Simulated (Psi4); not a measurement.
# BH3O (SMILES BO): PBE0/6-311+G(d,p) (sweep point 8)

Aim: the vertical singlet–triplet gap of BH3O at PBE0/6-311+G** (sweep point 8), from 2 runs. 

The results are computed with Psi4 1.11.

4 further runs of the same task are left out: 4 set aside as unsound or not needed.

## (1) The molecule

The species is BH3O (5 atoms), meant as a singlet with charge 0. SMILES: `BO`. The coordinates come from a PBE0-D4/def2-TZVP relaxation.

Bond lengths: B1–O2 1.348 Å, B1–H3 1.196 Å, B1–H4 1.202 Å, O2–H5 0.961 Å. Angles: B1–O2–H5 113.5°, O2–B1–H3 116.8°, O2–B1–H4 120.7°, H3–B1–H4 122.5°.

## (2) A single-point energy at PBE0/6-311+G(d,p) (sweep point 8)

Contents of job.inp:

```
memory 1.6 GB

molecule system {
  B     -0.226600    -0.352800     0.074700
  O      0.413500     0.801800     0.345900
  H     -0.820300    -0.865500     0.977800
  H     -0.190600    -0.828900    -1.028100
  H      0.874000     1.171800    -0.411700
  symmetry c1
}

set {
  puream true
  scf_type pk
  dft_radial_points 250
  dft_spherical_points 1202
}

E, wfn = energy('pbe0/6-311+G**', return_wfn=True)
print_variables()
```

Command:

```console
$ psi4 -n 1 job.inp job.out
```

job.out:

```text
[...]
  Running in c1 symmetry.
[...]
  Nuclear repulsion =   30.404687954616726
[...]
  Multiplicity = 1
[...]
  Nalpha       = 8
  Nbeta        = 8
[...]
    Number of basis functions: 62
[...]
   @RKS iter   1:  -101.65581985439184   -4.77289e-01   1.03243e-02 ADIIS/DIIS
[...]
   @RKS iter   7:  -101.81476073382872   -2.14601e-08   4.25819e-07 DIIS
[...]
    Orbital Energies [Eh]
    ---------------------
    Doubly Occupied:
       1A    -19.237924     2A     -6.802115     3A     -1.074959
       4A     -0.599265     5A     -0.479697     6A     -0.420576
       7A     -0.394976     8A     -0.326832
[...]
  @RKS Final Energy:  -101.81476073382872
   => Energetics <=
    Nuclear Repulsion Energy =             30.4046879546167261
    One-Electron Energy =                -198.3694670815960990
    Two-Electron Energy =                  76.5105696485698275
    DFT Exchange-Correlation Energy =     -10.3605512554191712
    Empirical Dispersion Energy =           0.0000000000000000
    VV10 Nonlocal Energy =                  0.0000000000000000
    Total Energy =                       -101.8147607338287202
[...]
 Multipole Moments:
 ------------------------------------------------------------------------------------
     Multipole            Electronic (a.u.)      Nuclear  (a.u.)        Total (a.u.)
 ------------------------------------------------------------------------------------
 L = 1.  Multiply by 2.5417464519 to convert [e a0] to [Debye]
 Dipole X            :          0.4358670           -0.1573340            0.2785330
 Dipole Y            :          0.8466074           -0.6718001            0.1748073
 Dipole Z            :          0.3083933           -0.8681921           -0.5597987
 Magnitude           :                                                    0.6492402
[...]
```

Run time: 25 s. Hardware: 1 thread of Intel Xeon 6975P-C (Granite Rapids), shared host; peak memory 1.2 GiB.

## (3) The triplet, same level

Contents of calc.in:

```
memory 1600 mb

molecule m {
  0 3
  B     -0.226600    -0.352800     0.074700
  O      0.413500     0.801800     0.345900
  H     -0.820300    -0.865500     0.977800
  H     -0.190600    -0.828900    -1.028100
  H      0.874000     1.171800    -0.411700
  symmetry c1
}

set {
  basis 6-311+G**
  reference uks
  puream true
  scf_type pk
  dft_radial_points 250
  dft_spherical_points 1202
  maxiter 150
}

energy("pbe0")
```

Command:

```console
$ psi4 -i calc.in -o calc.out -n 1
```

calc.out:

```text
[...]
  Running in c1 symmetry.
[...]
  Nuclear repulsion =   30.404687954616726
[...]
  Multiplicity = 3
[...]
  Nalpha       = 9
  Nbeta        = 7
[...]
    Number of basis functions: 62
[...]
   @UKS iter   1:  -101.42643712087525   -2.47907e-01   1.03485e-02 ADIIS/DIIS
[...]
   @UKS iter  10:  -101.60090252967744   -6.12326e-09   5.00994e-07 DIIS
[...]
   @S^2 Observed:                2.004698348E+00
[...]
    Orbital Energies [Eh]
    ---------------------
    Alpha Occupied:
       1A    -19.258174     2A     -6.797628     3A     -1.096493
       4A     -0.626306     5A     -0.540119     6A     -0.467178
       7A     -0.420509     8A     -0.398782     9A     -0.126861
    Alpha Virtual:
      10A     -0.010024    11A      0.023501    12A      0.035053
      13A      0.048406    14A      0.100886    15A      0.122686
      16A      0.158535    17A      0.177609    18A      0.198261
      19A      0.204603    20A      0.240273    21A      0.258418
      22A      0.359589    23A      0.376611    24A      0.382651
      25A      0.467600    26A      0.504968    27A      0.553281
[...]
  @UKS Final Energy:  -101.60090252967744
   => Energetics <=
    Nuclear Repulsion Energy =             30.4046879546167261
    One-Electron Energy =                -197.9505775994838643
    Two-Electron Energy =                  76.2529183860416708
    DFT Exchange-Correlation Energy =     -10.3079312708519613
    Empirical Dispersion Energy =           0.0000000000000000
    VV10 Nonlocal Energy =                  0.0000000000000000
    Total Energy =                       -101.6009025296774411
[...]
 Multipole Moments:
 ------------------------------------------------------------------------------------
     Multipole            Electronic (a.u.)      Nuclear  (a.u.)        Total (a.u.)
 ------------------------------------------------------------------------------------
 L = 1.  Multiply by 2.5417464519 to convert [e a0] to [Debye]
 Dipole X            :          0.4819528           -0.1573340            0.3246188
 Dipole Y            :          0.9149602           -0.6718001            0.2431601
 Dipole Z            :          0.2984694           -0.8681921           -0.5697227
 Magnitude           :                                                    0.6993484
[...]
```

It took 49 s on 1 thread of Intel Xeon 6975P-C (Granite Rapids), shared host; peak memory 1.2 GiB.

## (4) Outcome

At PBE0/6-311+G** (sweep point 8):

| quantity | value |
| --- | --- |
| singlet: total energy | -101.81476 Eh |
| singlet: dipole moment | 1.65 D |
| singlet: HOMO energy | -8.89 eV |
| singlet: LUMO energy | -0.55 eV |
| singlet: HOMO–LUMO gap | 8.35 eV |
| triplet: total energy | -101.60090 Eh |
| triplet: dipole moment | 1.78 D |
| triplet: HOMO energy (highest over α and β) | -3.45 eV |
| triplet: ⟨S²⟩ | 2.005 |
| vertical energy of the triplet above the singlet | 5.819 eV |

In words: At this shape the triplet lies 5.82 eV (561 kJ/mol) above the singlet.
